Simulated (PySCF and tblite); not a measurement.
Results of a calculation; reference values are marked as such.
C₃H₆O, numbered as in [CH3:1][CH2:2][CH:3]=[O:4].

Free energies: PBE0-D3(BJ)/def2-TZVP (IEF-PCM, chloroform) on GFN2-xTB structures plus GFN2-xTB thermal terms, symmetry and mirror images included. Conformers within 3 kcal/mol (GFN2-xTB free energy) were kept, 10 at most. Run with PySCF (density fitting) and tblite.

Torsions listed: C1–C2–C3–O4. Of a mirror pair one member is shown.

| conformer | shape | symmetry | dipole D |
| --- | --- | --- | --- |
| 1 | 0° | Cs | 3.30 |
| 2 | 140° | C1 (pair) | 3.48 |

Q: Which of these conformers is the most populated at 298.15 K, and with what share?

A: Conformer 1, about 72 %.

Q: Give the DFT energies and free energies relative to the lowest, and all weights.

A: 
```
conformer  shape  E(DFT) kcal/mol  G(298.15 K) kcal/mol  weight %
        1     0°             0.00                  0.00      72.2
        2   140°             0.86                  0.57      27.8
```

Q: How does its share change from 180 K to 400 K?

A: From 87 % to 64 %; the mixing entropy goes from 0.93 to 1.78 cal/(mol K).

Run time: the run behind this (10 atoms in its input) took 34 s on one thread of Arm Neoverse V1. The host was shared with other jobs.
